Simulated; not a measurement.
# CCSD(T)/6-31G(d) (spherical functions) run of C6H12 (cis-3-Methyl-2-pentene)

Aim: the energy change on altering one bond length of C6H12 (cis-3-Methyl-2-pentene) at CCSD(T)/6-31G* (spherical functions), from 2 runs. 

Program for the calculation: unnamed code.

28 further runs of the same task are left out: 28 set aside as unsound or not needed. Runs told in other sessions of the task aren't counted.

## Step 1: Starting point

C6H12 has 18 atoms, charge 0, and is taken as a singlet. SMILES: `C/C=C(/C)CC`. The shape is that of a PBE0-D4/def2-TZVP optimisation. This is one conformer, not always the lowest.

Some bond lengths: C1–C2 1.491 Å, C2–C3 1.333 Å, C3–C4 1.498 Å, C3–C5 1.503 Å, C5–C6 1.526 Å, C1–H7 1.095 Å, C1–H8 1.090 Å, C1–H9 1.095 Å, C2–H10 1.089 Å, C4–H11 1.095 Å, C4–H12 1.091 Å, C4–H13 1.096 Å, C5–H14 1.096 Å, C5–H15 1.092 Å, C6–H16 1.093 Å, C6–H17 1.092 Å. Some angles: C1–C2–C3 127.7°, C2–C3–C4 120.9°, C2–C3–C5 123.9°, C4–C3–C5 115.2°, C3–C5–C6 112.7°, C1–C2–H10 115.1°, C3–C2–H10 117.2°, C2–C1–H7 111.0°, C2–C1–H8 113.0°, C2–C1–H9 110.7°.

## Step 2: The energy at CCSD(T)/6-31G(d) (spherical functions)

Contents of input.yaml:

```yaml
basis:
  gaussian: {orbitals: 6-31G_st_-spherical.json}
crystal:
  periodic: [false, false, false]
  atoms:
    - symbol: C
      position_ang: [1.207400, 1.766300, 0.878130]
    - symbol: C
      position_ang: [1.349460, 0.448920, 0.194670]
    - symbol: C
      position_ang: [0.398970, -0.257520, -0.418230]
    - symbol: C
      position_ang: [0.709120, -1.582280, -1.043900]
    - symbol: C
      position_ang: [-1.036960, 0.176760, -0.515730]
    - symbol: C
      position_ang: [-1.915700, -0.451790, 0.562490]
    - symbol: H
      position_ang: [1.881930, 2.509940, 0.441000]
    - symbol: H
      position_ang: [0.193250, 2.163380, 0.829630]
    - symbol: H
      position_ang: [1.479400, 1.685270, 1.935850]
    - symbol: H
      position_ang: [2.351730, 0.023700, 0.213490]
    - symbol: H
      position_ang: [0.074920, -2.375120, -0.633130]
    - symbol: H
      position_ang: [1.750320, -1.868680, -0.888130]
    - symbol: H
      position_ang: [0.517170, -1.557920, -2.122300]
    - symbol: H
      position_ang: [-1.423260, -0.104730, -1.501900]
    - symbol: H
      position_ang: [-1.116370, 1.264390, -0.456970]
    - symbol: H
      position_ang: [-2.961120, -0.158530, 0.439640]
    - symbol: H
      position_ang: [-1.589200, -0.139170, 1.556930]
    - symbol: H
      position_ang: [-1.871050, -1.542940, 0.528420]
correlation: {method: ccsd_t, frozen_orbitals: {C: 1, H: 0}}
accuracy: high
scf: {omitted_lower_state_checks: [cluster_reference, increment]}
```

The basis set 6-31G* is read from a file made from the Basis Set Exchange's data (not shown).

The run is started by

```bash
$ dft run input.yaml --threads 1 --pin off --max-ram 3480MiB --events-out events.jsonl --progress --plain --runs-dir runs
```

The log of the run (excerpt; [...] marks lines left out):

```text
Warning: RAYON_NUM_THREADS=1 ignored (pool sized by the plan → 1); use --threads N
Functional definition: HF
  name "HF"
[...]
2811 factors; integrals over basis functions are off by at most 4.4e-9 eV
[...]
mean field -6372.26807268 eV, -234.1765323926 hartree, gradient 1.6e-8 eV, S^2 0.000000; 0 other end points of the search recorded, 0 dependent functions left out
6 core orbitals not correlated: weight in the atoms' cores, before any rotation towards them, 1.000 or more for the frozen orbitals, at most 0.000 for the correlated occupied ones
reference -6372.26807268 eV, -234.1765323926 hartree; 18, 18 occupied and 84, 84 virtual orbitals, 2811 factors
second order -21.08881813 eV of doubles, -0.00000000 eV of singles
cycle   1  -22.27283466 eV  change    -1.2e0 eV  update   1.0e-1
[...]
cycle  19  -23.05197183 eV  change  -5.2e-10 eV  update   2.9e-9
perturbative correction -0.72356575 eV, -0.0265905508 hartree
Total energy: -6396.04361026 eV, -235.0502672830 hartree
Checks for a lower state left out: cluster_reference, increment
```

Run time: 68 s. Hardware: 1 thread of Arm Neoverse V2, shared host; peak memory 1.1 GiB.

## Step 3: The distorted shape

Contents of run.yaml:

```yaml
crystal:
  periodic: [false, false, false]
  atoms:
    - symbol: C
      position_ang: [1.714748, 2.400557, 0.549522]
    - symbol: C
      position_ang: [1.856808, 1.083177, -0.133938]
    - symbol: C
      position_ang: [0.906318, 0.376737, -0.746838]
    - symbol: C
      position_ang: [1.216468, -0.948023, -1.372508]
    - symbol: C
      position_ang: [-0.529612, 0.811017, -0.844338]
    - symbol: C
      position_ang: [-1.408352, 0.182467, 0.233882]
    - symbol: H
      position_ang: [2.389278, 3.144197, 0.112392]
    - symbol: H
      position_ang: [0.700598, 2.797637, 0.501022]
    - symbol: H
      position_ang: [1.986748, 2.319527, 1.607242]
    - symbol: H
      position_ang: [2.859078, 0.657957, -0.115118]
    - symbol: H
      position_ang: [0.074920, -2.375120, -0.633130]
    - symbol: H
      position_ang: [2.257668, -1.234423, -1.216738]
    - symbol: H
      position_ang: [1.024518, -0.923663, -2.450908]
    - symbol: H
      position_ang: [-0.915912, 0.529527, -1.830508]
    - symbol: H
      position_ang: [-0.609022, 1.898647, -0.785578]
    - symbol: H
      position_ang: [-2.453772, 0.475727, 0.111032]
    - symbol: H
      position_ang: [-1.081852, 0.495087, 1.228322]
    - symbol: H
      position_ang: [-1.363702, -0.908683, 0.199812]
basis:
  gaussian:
    orbitals: 6-31G_st_-spherical.json
total_charge: 0
magnetization:
  spin_polarized: false
correlation:
  method: ccsd_t
  frozen_orbitals: {C: 1, H: 0}
accuracy: high
scf:
  omitted_lower_state_checks: [cluster_reference, increment]
```

The basis set 6-31G* is read from a file made from the Basis Set Exchange's data (not shown).

The run is started by

```bash
$ dft run run.yaml --threads 1 --pin off --max-ram 3480MiB --events-out events.jsonl --progress --plain --runs-dir runs
```

The log of the run (excerpt; [...] marks lines left out):

```text
Warning: RAYON_NUM_THREADS=1 ignored (pool sized by the plan → 1); use --threads N
[... 2 set-up lines as earlier in the session ...]
[...]
2822 factors; integrals over basis functions are off by at most 3.9e-9 eV
[...]
mean field -6368.45414549 eV, -234.0363731534 hartree, gradient 1.2e-8 eV, S^2 0.000000; 0 other end points of the search recorded, 0 dependent functions left out; unrestricted orbitals would lower it
6 core orbitals not correlated: weight in the atoms' cores, before any rotation towards them, 1.000 or more for the frozen orbitals, at most 0.000 for the correlated occupied ones
reference -6368.45414549 eV, -234.0363731534 hartree; 18, 18 occupied and 84, 84 virtual orbitals, 2822 factors
second order -21.46560584 eV of doubles, -0.00000000 eV of singles
cycle   1  -22.67352856 eV  change    -1.2e0 eV  update   1.3e-1
[...]
cycle  25  -23.71198477 eV  change   -1.0e-9 eV  update  8.3e-10
perturbative correction -0.85832639 eV, -0.0315429132 hartree
Total energy: -6393.02445665 eV, -234.9393154341 hartree
Checks for a lower state left out: cluster_reference, increment
```

Run time: 78 s. Hardware: 1 thread of Arm Neoverse V2, shared host; peak memory 1.1 GiB.

## Step 4: Outcome

Level: CCSD(T)/6-31G* (spherical functions), 6 core orbitals frozen.

| quantity | value |
| --- | --- |
| first shape: total energy | -235.05027 Eh |
| first shape: correlation energy (6 core orbitals frozen) | -873.7 mEh |
| first shape: (T) correction | -26.59 mEh |
| first shape: T1 diagnostic | 0.009 |
| distorted shape: total energy | -234.93932 Eh |
| distorted shape: correlation energy (6 core orbitals frozen) | -902.9 mEh |
| distorted shape: (T) correction | -31.54 mEh |
| distorted shape: T1 diagnostic | 0.015 |
| energy change with the C4–H11 bond stretched from 1.095 to 1.971 Å | 3.019 eV |

One bond (distorted shape) is far stretched, which a spin-restricted single reference describes badly; perturbation theory on it can break down and give far too much correlation. With the C4–H11 bond stretched from 1.095 to 1.971 Å the energy rises by 3.02 eV (70 kcal/mol). The first shape isn't relaxed at this level, so the change isn't measured from a minimum. A restricted reference can't describe the breaking bond well at this length. The triples (first shape) make up 3.0 % of the correlation energy. The restricted solution (distorted shape) is unstable to spin breaking: an unrestricted one lies lower. The triples (distorted shape) make up 3.5 % of the correlation energy.
